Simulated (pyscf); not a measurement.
Optimised with ωB97X-D3(BJ)/def2-SVP in PySCF.

### Question
Estimate the classical barrier height and the reaction energy of H₂C=S (SMILES C=S) + H• (SMILES [H]) → •HC=S (SMILES [CH]=S) + H₂ (SMILES [H][H]) at ωB97X-D3(BJ)/def2-TZVP. The step runs on the doublet surface, breaks C–H and forms H–H; take the separated reactants as zero.

### Answer
ΔE‡ = 8.7 kcal/mol, ΔE = -9.2 kcal/mol. ωB97M-D3(BJ)/def2-TZVP gives 8.3 kcal/mol and -9.4 kcal/mol. Zero-point energy shifts the barrier by -1.5 kcal/mol. It is a hydrogen abstraction, with an imaginary mode of 1613i cm⁻¹. The same reactants have a lower exit, to H₃C–S• (no saddle found, reaction energy -58.0 kcal/mol at ωB97M-D3(BJ)/def2-TZVP, against -9.4 kcal/mol here). One saddle was located; it need not be the lowest between these sides. The angle at the transferred H is 179°.
